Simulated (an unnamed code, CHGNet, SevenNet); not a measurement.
**Rock-salt SrTe: formation enthalpy by level of theory**

No measured value is used here.

```tsv
level (code)	value (eV/atom)
CHGNet 0.3.0	-1.920
SevenNet-0	-1.757
LDA (unnamed code)	-1.786
PBE (unnamed code)	?
PBEsol (unnamed code)	-1.743
PBE-D3(BJ) (unnamed code)	-1.768
PBE-D4 (unnamed code)	-1.743
rVV10 (unnamed code)	-1.770
r²SCAN (unnamed code)	?
HSE06 (unnamed code)	-1.957
PBE0 (unnamed code)	?
```

Problem. Complete the blanks.

Solution. 
- PBE (unnamed code), value (eV/atom): -1.750
- r²SCAN (unnamed code), value (eV/atom): -2.044
- PBE0 (unnamed code), value (eV/atom): -1.987

Density-functional levels without +SOC have no spin–orbit coupling, which shifts binding energies of heavy elements. CHGNet 0.3.0: the energies of CHGNet 0.3.0 can hold anion corrections fitted to measured formation enthalpies. HSE06 and PBE0: exact exchange on metals, here the reference fcc Sr, is sensitive to the k mesh and can open a false gap, so the small difference between these two levels is uncertain. Each level is taken at its own relaxed cell. PBE-D4: an interatomic distance lies near a switch of the dispersion term, which can move the relaxed cell. The unnamed code's density-functional and Hartree–Fock values are scalar-relativistic unless marked +SOC, with PAW data made under PBE.

Machine-learned potentials (CHGNet 0.3.0, SevenNet-0) are trained on DFT data: a solid inside that data is no test of them.
